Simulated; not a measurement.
# HSi–CH⁺, doublet: the ladder up to RCCSDTQ

Geometry: that of the HSi–CH, singlet, kept fixed.

```
atom   x (Å)    y (Å)    z (Å)
  Si  0.0000  -0.1011   0.5000
   C  0.0000   0.1650  -1.1148
   H  0.0000   0.9957   1.4983
   H  0.0000  -0.1455  -2.1475
```

Basis cc-pVDZ. Correlated methods freeze the noble-gas cores, which leaves 9 electrons in 36 orbitals. R marks a restricted (for open shells ROHF) determinant, U an unrestricted one. Active spaces: valence = (9e, 10o) chosen from the atoms' valence shells.

Full CI isn't at hand for all of this; RCCSDTQ serves as the reference, and is uncertain by about the last step of the cluster series. The frozen core follows each run's orbitals, which can shift R against U totals by a few meV.

Unrestricted rows (U) aren't spin-pure: their determinants' ⟨S²⟩ exceeds S(S+1) by up to 0.74, so they mix in states of higher spin. For open shells CISD is restricted-active-space CI with the open shells as a complete middle space.

- UHF ⟨S²⟩: 1.487
- T1 diagnostic (RCCSD): 0.0377
- largest doubles amplitude (RCCSD): 0.205
- T1 diagnostic (UCCSD): 0.0841

Problem. From what is known of these methods and the diagnostics, rank them by the size of their error in total energy against RCCSDTQ in cc-pVDZ, smallest first (an estimate: the text doesn't fix the numbers).
A. CASSCF (valence space)
B. UCCSDT(Q)
C. RMP2
D. NEVPT2 (valence space)
E. MRCISD (valence space)

Solution. B (0.08 kcal/mol), E (3.79 kcal/mol), D (17.13 kcal/mol), C (30.10 kcal/mol), A (69.69 kcal/mol).

All errors are against RCCSDTQ in cc-pVDZ. Below it: UCCSDT(Q). Within each family the higher level lies nearer, as is usual though not guaranteed.

Natural occupations of CASSCF (valence space) about the gap: 1.981 1.976 1.961 1.840 0.981 0.163 0.029 0.029 0.020 0.017; effectively unpaired electrons, Σ n²(2−n)², 1.19.

Run times: 99 timed runs behind this (inputs of 4 atoms) took 0.61 to 36 s of wall time each (median 6 s), on 1 to 2 threads of AMD EPYC 7R13, plus one NVIDIA H100 GPU for 13 of the runs. Among them: CCSD(T)/cc-pVDZ (10 runs), 0.67 to 24 s each on one thread; CCSDTQ/cc-pVDZ (4 runs), 9.5 to 32 s each on one NVIDIA H100 GPU, with 2 threads; CCSDT(Q)/cc-pVDZ (10 runs), 4.7 to 36 s each on one thread. Each time covers all that its run computed. The hosts and some GPUs were shared, so the times are rough. The program was a development build.
